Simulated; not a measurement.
bcc Rb was calculated with PBEsol (plane waves, PAW).

Numerical settings: plane-wave cutoff 520 eV, 16×16×16 k mesh, Fermi–Dirac smearing 0.068 eV (set by the program), scalar-relativistic PAW data made under PBE.

Computed at the level's own relaxed cell.

Hill averages of the elastic tensor: K = 2.9 GPa, G = 1.0 GPa. Volume 86.378 Å³/atom, mean atomic mass 85.468 u.

### Question
Work out the density, the sound velocities of a polycrystal and the elastic Debye temperature at this level.

### Answer
ρ = 1.66054 × 85.468/86.378 = 1.643 g/cm³. v_l = √[(K + 4G/3)/ρ] = 1.605 km/s and v_t = √(G/ρ) = 0.780 km/s. The mean follows from 3/v_m³ = 1/v_l³ + 2/v_t³: v_m = 0.876 km/s. Θ_D = (ħ/k_B) v_m (6π²/V)^(1/3) = 76.38 K Å s/km × 0.876 × 0.8818 Å⁻¹ = 59 K, counting all atoms of the cell.
